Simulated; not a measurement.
Ideal-gas functions of `[F][AlH][PH2]` at 500 K and 1 bar, from a frequency run at PBE0-D4/def2-TZVP.

Molar mass 79.98 g/mol, point group C1 (symmetry number 1), electronic degeneracy 1, moments of inertia 24.154, 157.453, 178.087 u Å². Harmonic wavenumbers (cm⁻¹, unscaled): 123, 165, 379, 416, 558, 589, 681, 840, 1085, 1953, 2398, 2413.

Use S(trans) = R[1.5 ln M + 2.5 ln T − 1.1517]; rotational temperatures θ = 24.2544 K / I; S(rot) = R[ln(√π/σ · √(T³/θAθBθC)) + 1.5]; for each mode x = 1.438777 ν̃/T, S = R[x/(eˣ − 1) − ln(1 − e⁻ˣ)] and H = RT x/(eˣ − 1); 1 cm⁻¹ = 0.0119627 kJ/mol; R = 8.31446 J/(mol·K).

Task: By hand: the entropy, in J/(mol·K).

Result: Translation 174.3. Rotation: θ = 1.0042, 0.154, 0.1362 K, giving 110.8. Vibration, mode by mode: 16.99, 14.59, 7.99, 7.30, 5.22, 4.86, 3.94, 2.74, 1.57, 0.20, 0.07, 0.06, in all 65.5. Electronic 0.0. Sum 350.6 J/(mol·K).

Task: By hand: H − E and G − E in kJ/mol, counted from the electronic energy.

Result: Zero-point energy ½ × 11600 × 0.0119627 = 69.4; thermal vibration 17.5; translation, rotation and pV give 4 RT = 16.6. H − E = 103.5 kJ/mol, and G − E = 103.5 − 500 × 350.6/1000 = -71.8 kJ/mol.

Vibration gives 19 % of the entropy, 17.0 J/(mol·K) of it from the mode under 150 cm⁻¹: soft modes count most, and the harmonic formula is weakest for them. The sum counts one conformer and one mirror image; others add a mixing term.

Wall-clock times of runs on this molecule (6 atoms): PBE0-D4/def2-TZVP relaxation, 11 s; PBE0-D4/def2-TZVP vibrational analysis, 34 s. They ran on 2 threads of Intel Xeon at 2.6 GHz. The hosts were shared, so the times are rough. The program was a development build.
